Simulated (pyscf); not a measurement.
H₃C–N(CH₃)–Ge(OH)(OH)–OH + H₂O -> H₃C–NH–CH₃ + HO–Ge(OH)(OH)–OH, a four-centre exchange (singlet surface; Ge–N, H–O broken, H–N, Ge–O formed). PySCF, gas phase, ωB97X-D3(BJ)/def2-SVP geometries. Energies in kcal/mol from the separated reactants.

Small-basis levels: PySCF, no dispersion term, spherical d functions. AM1 to PM7: differences of heats of formation from MOPAC, which are fitted to 298 K values and so differ in kind from electronic energies by zero-point and thermal terms. Cost: rough CPU time at the saddle relative to B3LYP/6-31G*+LANL2DZ, from one job on a shared machine.

```tsv
level	barrier	reaction energy	cost
HF/6-31G*+LANL2DZ	18.0	-12.7	0.1
B3LYP/LANL2DZ	-4.5	-6.7	0.8
B3LYP/6-31G*+LANL2DZ	1.7	-12.8	1
M06-2X/6-31G*+LANL2DZ	-1.9	-9.1	3
PBE/def2-SVP	-4.9	-8.5	3
B3LYP/def2-SVP	1.8	-9.4	2
AM1	26.0	+8.8	–
PM3	36.6	-5.3	–
PM7	6.1	-1.0	–
ωB97M-D3(BJ)/def2-TZVP	4.5	-7.0	–
```

Against the last row the barrier runs from -9.4 (PBE/def2-SVP) to +32.1 kcal/mol (PM3). At B3LYP/LANL2DZ, M06-2X/6-31G*+LANL2DZ, PBE/def2-SVP this geometry lies under the separated reactants. That alone does not mean that the barrier is gone, since a bound adduct comes before the saddle. All barriers are from single points on the ωB97X-D3(BJ)/def2-SVP saddle and reactants, and each level's own saddle may lie elsewhere. ωB97M-D3(BJ)/def2-TZVP has limits of its own. On the reactant side the descent ends in a bound adduct, 10.8 kcal/mol under the separated species and 15.0 kcal/mol under the saddle at ωB97X-D3(BJ)/def2-TZVP. On the product side the descent ends in an adduct with a Ge–N contact (not fully relaxed), 14.9 kcal/mol under the separated products and 24.6 kcal/mol under the saddle at ωB97X-D3(BJ)/def2-TZVP. What is counted as broken (Ge–N) persists as a longer contact in the product adduct; parting that adduct is a step of its own. H₃C–NH–CH₃ lies 7.8 kcal/mol over its isomer H₃C–CH₂–NH₂ (electronic energy, ωB97M-D3(BJ)/def2-TZVP). One saddle was located; it need not be the lowest between these sides. In the def2 sets elements up to Kr have no core potential.
